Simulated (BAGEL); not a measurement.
# CASPT2(8,5)/def2-TZVPPD (density fitting with qzvpp-jkfit) run of HCl (hydrogen chloride)

Aim: the vertical electron affinity of HCl (hydrogen chloride) at CASPT2(8,5)/def2-TZVPPD (density fitting with qzvpp-jkfit), from 2 runs. 

The results are computed with BAGEL 1.2.2.

8 further runs of the same task are left out: 8 set aside as unsound or not needed.

### Step 1. Starting point

HCl: 2 atoms, total charge 0, spin state singlet. As SMILES, `Cl`. Geometry: relaxed at PBE0-D4/def2-TZVP.

Bond lengths: Cl1–H2 1.279 Å.

### Step 2. The energy at CASPT2(8,5)/def2-TZVPPD (density fitting with qzvpp-jkfit)

Contents of input.json:

```json
{ "bagel": [

{
  "title": "molecule",
  "basis": "def2-tzvppd.json",
  "df_basis": "qzvpp-jkfit",
  "angstrom": true,
  "geometry": [
    { "atom": "Cl", "xyz": [       0.546000,      -0.178500,       0.280800 ] },
    { "atom": "H", "xyz": [      -0.546000,       0.178500,      -0.280800 ] }
  ]
},

{
  "title": "hf"
},

{
  "title": "casscf",
  "nstate": 1,
  "nact": 5,
  "nclosed": 5,
  "maxiter": 200,
  "natocc": true
},

{
  "title": "print",
  "file": "orbitals.molden",
  "orbitals": true
},

{
  "title": "smith",
  "method": "caspt2",
  "ms": true,
  "xms": true,
  "sssr": true,
  "shift": 0.0,
  "ncore": 5
}

]}
```

The basis set def2-TZVPPD is read from a file made from the Basis Set Exchange's data (not shown).

Run with:

```console
$ BAGEL_NUM_THREADS=1 BAGEL input.json > input.out
```

What it wrote:

```text
* using 1 threads per process

  ===============================================================
  ===============================================================

  *** Geometry ***

  { "atom" : "Cl", "xyz" : [      1.031790,     -0.337316,      0.530635 ] },
  { "atom" : "H", "xyz" : [     -1.031790,      0.337316,     -0.530635 ] },

  Number of auxiliary basis functions:      146

  Since a DF basis is specified, we compute 2- and 3-index integrals:
    o Being stored without compression. Storage requirement is 0.005 GB

  Number of basis functions:       68
  Number of electrons      :       18

    * METHOD: MOLECULE                             0.02

  *** RHF ***

  === Nuclear Repulsion ===
     7.0347769498

      * DIIS with orbital gradients will be used.

[... 6 lines left out ...]
    * SCF iteration converged.
[... 1 line left out ...]
    * Permanent dipole moment:
[... 22 lines left out ...]
    * Second-order optimization converged. *
[... 13 lines left out ...]
     * ci vector, state   0, <S^2> = -0.0000
       2222.     0.9938676412
       222.2    -0.1063903731

    * METHOD: CASSCF                               0.85

    * METHOD: PRINT                                0.01

  === SMITH program ===

    * freezing 5 orbitals

    * Approximate memory requirement for SMITH calulation per MPI process:
      o Storage requirement for T-amplitude, lambda, and residual is 0.00 GB
      o Storage requirement for MO integrals is 0.00 GB
    * Calculating and saving rdm4f

    * Zeroth order energy : state  0       -5.4043948624

    * CASPT2 iteration is performed using redundant basis

      ---- iteration ----

        0    -0.18967030     0.00855095      0.02
        1    -0.19045810     0.00079212      0.02
        2    -0.19047836     0.00008524      0.02
        3    -0.19047844     0.00000753      0.02
        4    -0.19047844     0.00000103      0.02
        5    -0.19047844     0.00000008      0.02

      -------------------

    * CASPT2 energy : state  0     -460.3077281288
        reference weight              0.9375235944

    * METHOD: SMITH                                0.14

  ===============================================================
```

It took 1.3 s on 1 thread of Arm Neoverse V2, shared host.

### Step 3. The doublet anion, same level

Contents of caspt2.json:

```json
{ "bagel": [

{
  "title": "molecule",
  "basis": "def2-tzvppd.json",
  "df_basis": "qzvpp-jkfit",
  "angstrom": "true",
  "geometry": [
    { "atom": "Cl", "xyz": [       0.546000,      -0.178500,       0.280800 ] },
    { "atom": "H", "xyz": [      -0.546000,       0.178500,      -0.280800 ] }
  ]
},

{ "title": "hf" },

{ "title": "casscf", "nstate": 1, "nact": 5, "nclosed": 5, "charge": -1, "nspin": 1, "maxiter": 200, "natocc": "true" },

{ "title": "print", "file": "orbitals.molden", "orbitals": "true" },

{ "title": "smith", "method": "caspt2", "ms": "true", "xms": "true", "sssr": "true", "shift": 0.0, "ncore": 5 }

]}
```

The basis set def2-TZVPPD is read from a file made from the Basis Set Exchange's data (not shown).

Run with:

```console
$ BAGEL_NUM_THREADS=1 BAGEL caspt2.json > caspt2.out
```

What it wrote:

```text
* using 1 threads per process

  ===============================================================
  ===============================================================

  *** Geometry ***

  { "atom" : "Cl", "xyz" : [      1.031790,     -0.337316,      0.530635 ] },
  { "atom" : "H", "xyz" : [     -1.031790,      0.337316,     -0.530635 ] },

  Number of auxiliary basis functions:      146

  Since a DF basis is specified, we compute 2- and 3-index integrals:
    o Being stored without compression. Storage requirement is 0.005 GB

  Number of basis functions:       68
  Number of electrons      :       18

    * METHOD: MOLECULE                             0.02

  *** RHF ***

  === Nuclear Repulsion ===
     7.0347769498

      * DIIS with orbital gradients will be used.

  === RHF iteration (def2-tzvppd.json) ===
      0       -460.06811169          0.01216937           0.00
      1       -460.09610423          0.00416199           0.00
      2       -460.09945035          0.00124417           0.00
[... 7 lines of this table left out ...]
     10       -460.09989960          0.00000001           0.00
    * SCF iteration converged.

    * Permanent dipole moment:
           (    0.398763,    -0.130365,     0.205078) a.u.

    * METHOD: HF                                   0.09

  ---------------------------
      CASSCF calculation
  ---------------------------

    * nstate   :      1
    * nclosed  :      5
    * nact     :      5
    * nvirt    :     58
  === CASSCF iteration (def2-tzvppd.json) ===

    * Using the second-order algorithm

      0  0      -460.03020565     7.10e-03      0.00

      1  0      -460.03458663     3.38e-04      0.03
[... 11 lines of this table left out ...]
      7  0      -460.03459540     2.41e-09      0.02

    * Second-order optimization converged. *

     guess   0:   closed 1111.                open ....1

  === FCI iteration ===

      0  0 *    -460.03459540     2.80e-11      0.00

     * ci vector, state   0, <S^2> = 0.7500
       2222a     1.0000000000

    * METHOD: CASSCF                               0.22

    * METHOD: PRINT                                0.01

  === SMITH program ===

    * freezing 5 orbitals

    * Approximate memory requirement for SMITH calulation per MPI process:
      o Storage requirement for T-amplitude, lambda, and residual is 0.00 GB
      o Storage requirement for MO integrals is 0.00 GB
    * Calculating and saving rdm4f

    * Zeroth order energy : state  0       -4.1575843265

    * CASPT2 iteration is performed using redundant basis

      ---- iteration ----

        0    -0.21124044     0.00046346      0.02
        1    -0.21124349     0.00000681      0.02
        2    -0.21124349     0.00000031      0.02

      -------------------

    * CASPT2 energy : state  0     -460.2458388937
        reference weight              0.9291084181

    * METHOD: SMITH                                0.08

  ===============================================================
```

Run time: 0.58 s. Hardware: 1 thread of Arm Neoverse V2, shared host.

### Step 4. Outcome

Level: CASPT2(8,5)/def2-TZVPPD (density fitting with qzvpp-jkfit), 5 core orbitals frozen.

| quantity | value |
| --- | --- |
| singlet HCl: total energy | -460.30773 Eh |
| doublet anion: total energy | -460.24584 Eh |
| vertical electron affinity (to the doublet anion) | -1.684 eV |

In words: The anion lies 1.68 eV (162 kJ/mol) above the neutral: the electron isn't bound at this level, and such a value depends on the basis.
